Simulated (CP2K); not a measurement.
# MNDOD run of C3H5F (allyl fluoride)

What is the energy difference between two shapes of C3H5F (allyl fluoride) at MNDOD? 

The results are computed with CP2K 2026.2.

3 further runs of the same task are left out: 3 set aside as unsound or not needed.

**1. The system as given**

The species is C3H5F (9 atoms), meant as a singlet with charge 0. As SMILES, `C=CCF`. Geometry: relaxed at GFN2-xTB. This is one conformer, not always the lowest.

Bond lengths: C1–C2 1.319 Å, C2–C3 1.496 Å, C3–F4 1.371 Å, C1–H5 1.076 Å, C1–H6 1.077 Å, C2–H7 1.081 Å, C3–H8 1.098 Å, C3–H9 1.098 Å. Some angles: C1–C2–C3 124.7°, C2–C3–F4 112.4°, C1–C2–H7 122.0°, C3–C2–H7 113.4°, C2–C1–H5 121.8°, C2–C1–H6 121.3°, C2–C3–H8 110.8°, C2–C3–H9 110.8°, F4–C3–H8 106.7°, F4–C3–H9 106.8°.

**2. Energy and gradient at MNDOD**

File molecule.xyz:

```xyz
9

C     -0.022210     1.328690     0.380770
C      0.474350     0.263660    -0.217720
C     -0.157270    -1.092240    -0.203650
F     -1.339900    -1.110990     0.490230
H      0.471040     2.283630     0.339850
H     -0.945570     1.281100     0.932140
H      1.400460     0.299250    -0.774520
H     -0.384430    -1.427960    -1.223930
H      0.503540    -1.825150     0.276830
```

File job.py:

```python
import numpy as np
from ase.io import read
from ase.calculators.cp2k import CP2K

atoms = read("molecule.xyz")
atoms.set_cell([10.7, 12.1, 10.2])
atoms.center()
template = """
&FORCE_EVAL
   METHOD QUICKSTEP
   &DFT
      CHARGE 0
      MULTIPLICITY 1
      &QS
         METHOD MNDOD
         EPS_DEFAULT 1.0E-10
         &SE
            &COULOMB
               CUTOFF [angstrom] 50
               RC_RANGE [angstrom] 0
            &END COULOMB
            &EXCHANGE
               CUTOFF [angstrom] 50
               RC_RANGE [angstrom] 0
            &END EXCHANGE
         &END SE
      &END QS
      &POISSON
         PERIODIC NONE
         POISSON_SOLVER ANALYTIC
      &END POISSON
      &SCF
         SCF_GUESS ATOMIC
         EPS_SCF 1.0E-06
         MAX_SCF 80
         &DIAGONALIZATION
            ALGORITHM STANDARD
         &END DIAGONALIZATION
         &MIXING
            METHOD DIRECT_P_MIXING
            ALPHA 0.4
         &END MIXING
      &END SCF
      &PRINT
         &MOMENTS
            PERIODIC F
            REFERENCE COM
            MAX_MOMENT 1
         &END MOMENTS
         &MO ON
            ENERGIES T
            OCCUPATION_NUMBERS T
            NDIGITS 6
            &EACH
               QS_SCF 0
            &END EACH
            ADD_LAST NUMERIC
         &END MO
         &HIRSHFELD OFF
         &END HIRSHFELD
      &END PRINT
   &END DFT
   &SUBSYS
   &END SUBSYS
&END FORCE_EVAL
"""
cp2k = CP2K(command="cp2k.psmp -s", label="gas", inp=template, basis_set=None, basis_set_file=None, potential_file=None, pseudo_potential=None, xc=None, cutoff=None, max_scf=None, charge=None, uks=False,
            force_eval_method=None, print_level="LOW", poisson_solver=None, stress_tensor=False)
atoms.calc = cp2k
e = atoms.get_potential_energy()
f = atoms.get_forces()
print(f"energy = {e:.6f} eV")
print("forces (eV/angstrom):")
for s, v in zip(atoms.get_chemical_symbols(), f):
    print(f"{s:2s} {v[0]:10.5f} {v[1]:10.5f} {v[2]:10.5f}")
```

On the command line:

```
$ OMP_NUM_THREADS=1 python job.py
```

What it wrote:

```text
energy = -933.628264 eV
forces (eV/angstrom):
C    -0.16076    0.93016    0.33955
C     0.59352   -0.72254   -0.55285
C    -1.80327   -0.10722    1.01947
F     0.31777   -0.30284   -0.26839
H     0.12784    0.60929    0.09592
H    -0.46456    0.48233    0.42353
H     0.46619    0.04513   -0.27424
H     0.10245   -0.30226   -0.99990
H     0.82082   -0.63205    0.21691
```

gas.out:

```text
CP2K| version string:                                       CP2K version 2026.2
 CP2K| Input file name                                                   gas.inp

 GLOBAL| Basis set file name                                           BASIS_SET
 GLOBAL| Potential file name                                           POTENTIAL
 GLOBAL| Coordinate file name                                      __STD_INPUT__
 GLOBAL| Method name                                                        CP2K
 GLOBAL| Project name                                                        gas
 GLOBAL| Run type                                                   ENERGY_FORCE
 GLOBAL| FFT library                                                       FFTW3
 GLOBAL| Diagonalization library                                       ScaLAPACK
 GLOBAL| Global print level                                                  LOW
 GLOBAL| Total number of message passing processes                             1
 GLOBAL| Number of threads for this process                                    1
 GLOBAL| CPU model name                                                  UNKNOWN

 GENERATE|  Preliminary Number of Bonds generated:                             0
 GENERATE|  Achieved consistency in connectivity generation.

 *** WARNING in qs_kind_types.F:2264 :: Information provided in the input ***
[... 5 lines left out ...]
 *** WARNING in qs_kind_types.F:2264 :: Information provided in the input ***
[... 73 lines left out ...]
  *** SCF run converged in    16 steps ***
[... 9 lines left out ...]
  Heat of formation [kcal/mol]:                               -36.06395980971809
[... 13 lines left out ...]
 SE_DIPOLE| Moment [a.u.]          -0.61346563      -0.17624807       0.31316809
[... 1 line left out ...]
 SE_DIPOLE| Derivative [a.u.]       0.00000000       0.00000000       0.00000000
[... 27 lines left out ...]
 -------------------------------------------------------------------------------
```

Run time: 0.89 s. Hardware: 1 thread of Arm Neoverse V1, shared host.

**3. The distorted shape**

File molecule.xyz:

```xyz
9

C     -0.113319     1.454420     0.353979
C      0.503553     0.237583    -0.260160
C     -0.223085    -1.019580    -0.202796
F     -1.405579    -1.030792     0.512119
H      0.400151     2.333844     0.429220
H     -1.028400     1.184615     0.851707
H      1.427336     0.285872    -0.864973
H     -0.409996    -1.352353    -1.229594
H      0.608274    -1.890061     0.345739
```

File run.py:

```python
import numpy as np
from ase.io import read
from ase.calculators.cp2k import CP2K

atoms = read("molecule.xyz")
atoms.set_cell([10.8, 12.2, 10.1])
atoms.center()
template = """
&FORCE_EVAL
  METHOD QUICKSTEP
  &DFT
    CHARGE 0
    MULTIPLICITY 1
    &QS
      METHOD MNDOD
      EPS_DEFAULT 1.0E-10
      &SE
        &COULOMB
          CUTOFF [angstrom] 50
          RC_RANGE [angstrom] 0
        &END COULOMB
        &EXCHANGE
          CUTOFF [angstrom] 50
          RC_RANGE [angstrom] 0
        &END EXCHANGE
      &END SE
    &END QS
    &POISSON
      PERIODIC NONE
      POISSON_SOLVER ANALYTIC
    &END POISSON
    &SCF
      SCF_GUESS ATOMIC
      EPS_SCF 1.0E-06
      MAX_SCF 80
      &DIAGONALIZATION
        ALGORITHM STANDARD
      &END DIAGONALIZATION
      &MIXING
        METHOD DIRECT_P_MIXING
        ALPHA 0.4
      &END MIXING
    &END SCF
    &PRINT
      &MOMENTS
        PERIODIC F
        REFERENCE COM
        MAX_MOMENT 1
      &END MOMENTS
      &MO ON
        ENERGIES T
        OCCUPATION_NUMBERS T
        NDIGITS 6
        &EACH
          QS_SCF 0
        &END EACH
        ADD_LAST NUMERIC
      &END MO
      &HIRSHFELD OFF
      &END HIRSHFELD
    &END PRINT
  &END DFT
  &SUBSYS
  &END SUBSYS
&END FORCE_EVAL
"""
calculator = CP2K(command="cp2k.psmp -s", label="molecule", inp=template, basis_set=None, basis_set_file=None, potential_file=None, pseudo_potential=None, xc=None, cutoff=None, max_scf=None, charge=None, uks=False,
            force_eval_method=None, print_level="LOW", poisson_solver=None, stress_tensor=False)
atoms.calc = calculator
e = atoms.get_potential_energy()
f = atoms.get_forces()
print(f"energy = {e:.6f} eV")
print("forces (eV/angstrom):")
for s, v in zip(atoms.get_chemical_symbols(), f):
    print(f"{s:2s} {v[0]:10.5f} {v[1]:10.5f} {v[2]:10.5f}")
```

On the command line:

```
$ OMP_NUM_THREADS=1 python run.py
```

What it wrote:

```text
energy = -932.107650 eV
forces (eV/angstrom):
C     2.81903   -8.74194   -2.92509
C    -2.00808    7.71625    2.31327
C     0.70780   -4.23639    3.02389
F     1.96239   -0.47283   -1.05838
H     0.88515    2.41726    0.03572
H    -0.50853    1.22856    0.40273
H    -0.60918    0.02846    0.68732
H    -0.21937   -0.69338   -0.68306
H    -3.02920    2.75401   -1.79638
```

molecule.out:

```text
CP2K| version string:                                       CP2K version 2026.2
 CP2K| Input file name                                              molecule.inp

 GLOBAL| Basis set file name                                           BASIS_SET
 GLOBAL| Potential file name                                           POTENTIAL
 GLOBAL| Coordinate file name                                      __STD_INPUT__
 GLOBAL| Method name                                                        CP2K
 GLOBAL| Project name                                                   molecule
 GLOBAL| Run type                                                   ENERGY_FORCE
 GLOBAL| FFT library                                                       FFTW3
 GLOBAL| Diagonalization library                                       ScaLAPACK
 GLOBAL| Global print level                                                  LOW
 GLOBAL| Total number of message passing processes                             1
 GLOBAL| Number of threads for this process                                    1
 GLOBAL| CPU model name                                                  UNKNOWN

 GENERATE|  Preliminary Number of Bonds generated:                             0
 GENERATE|  Achieved consistency in connectivity generation.

 *** WARNING in qs_kind_types.F:2264 :: Information provided in the input ***
[... 5 lines left out ...]
 *** WARNING in qs_kind_types.F:2264 :: Information provided in the input ***
[... 73 lines left out ...]
  *** SCF run converged in    16 steps ***
[... 9 lines left out ...]
  Heat of formation [kcal/mol]:                                -0.99777426956423
[... 13 lines left out ...]
 SE_DIPOLE| Moment [a.u.]          -0.57183662      -0.26324825       0.33015837
[... 1 line left out ...]
 SE_DIPOLE| Derivative [a.u.]       0.00000000       0.00000000       0.00000000
[... 27 lines left out ...]
 -------------------------------------------------------------------------------
```

Run time: 0.89 s. Hardware: 1 thread of Arm Neoverse V1, shared host.

**4. Summary of results**

At MNDOD:

| quantity | value |
| --- | --- |
| first shape: total energy | -34.31021 Eh |
| first shape: dipole moment | 1.81 D |
| first shape: HOMO energy | -10.47 eV |
| first shape: heat of formation | -36.1 kcal/mol |
| distorted shape: total energy | -34.25433 Eh |
| distorted shape: dipole moment | 1.81 D |
| distorted shape: HOMO energy | -9.44 eV |
| distorted shape: heat of formation | -1.0 kcal/mol |
| energy change with the atoms displaced | 1.521 eV |

What this shows: With the atoms displaced the energy rises by 1.52 eV (35 kcal/mol). The first shape isn't relaxed at this level, so the change isn't measured from a minimum.
